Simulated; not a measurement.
A nudged elastic band was laid between two geometries of BH3 + H (5 atoms, charge 0, multiplicity 2).

All numbers below come from an electronic-structure code, UKS PBE0-D4/def2-SVP.

```yaml
movable_images: 9
climbing_image: yes
spring: 5.0 eV/Å²
optimiser: quadratic models (default)
start_path: through a guess of the saddle point
force_threshold: 0.05 eV/Å
iteration_limit: 60
end_points: relaxed
```

Image 0:

```xyz
5
Properties=species:S:1:pos:R:3
B 0.000 0.000 -0.321
H 0.000 0.001 0.885
H 1.045 0.000 -0.924
H -1.045 0.000 -0.924
H 0.000 0.000 3.933
```

Image 10:

```xyz
5
Properties=species:S:1:pos:R:3
B 0.000 0.000 -0.676
H 0.000 0.000 2.473
H 1.089 0.000 -1.191
H -1.089 0.000 -1.191
H 0.000 0.000 3.236
```

(1) What changes between the two ends?

(2) What energy profile does the band end with?

(3) What is the geometry of the highest image?

Results:

(1) Bonds broken: B1–H2. Bonds formed: H2–H5. BH3 + H becomes BH2 + H2.

(2) The forces met the threshold. The highest image is number 5 of 0 to 10, 9.1 kcal/mol above the first end and 5.3 kcal/mol above the last; the last end lies 3.8 kcal/mol above the first. A vibrational analysis at the climbing image gives 2 clearly imaginary modes (806i, 763i cm⁻¹): a point of higher order, so a lower path passes nearby.

```csv
image,path coordinate (Å),energy (kcal/mol),B1–H2 (Å),H2–H5 (Å)
0,0.00,0.0,1.21,3.05
1,0.36,0.1,1.21,2.64
2,0.73,0.4,1.21,2.24
3,1.09,1.4,1.21,1.83
4,1.45,3.9,1.25,1.40
5,1.81,9.1,1.59,0.90
6,2.14,7.2,1.96,0.79
7,2.46,5.3,2.26,0.77
8,2.79,4.3,2.56,0.77
9,3.12,3.9,2.85,0.76
10,3.44,3.8,3.15,0.76
```

(3) 
```xyz
5
Properties=species:S:1:pos:R:3
B 0.000 0.000 -0.066
H 0.000 0.000 1.519
H 1.075 0.000 -0.613
H -1.075 0.000 -0.613
H 0.000 0.000 2.422
```

The run took 42 s on 1 thread of Arm Neoverse V1, on a shared host, peak memory 0.087 GiB.
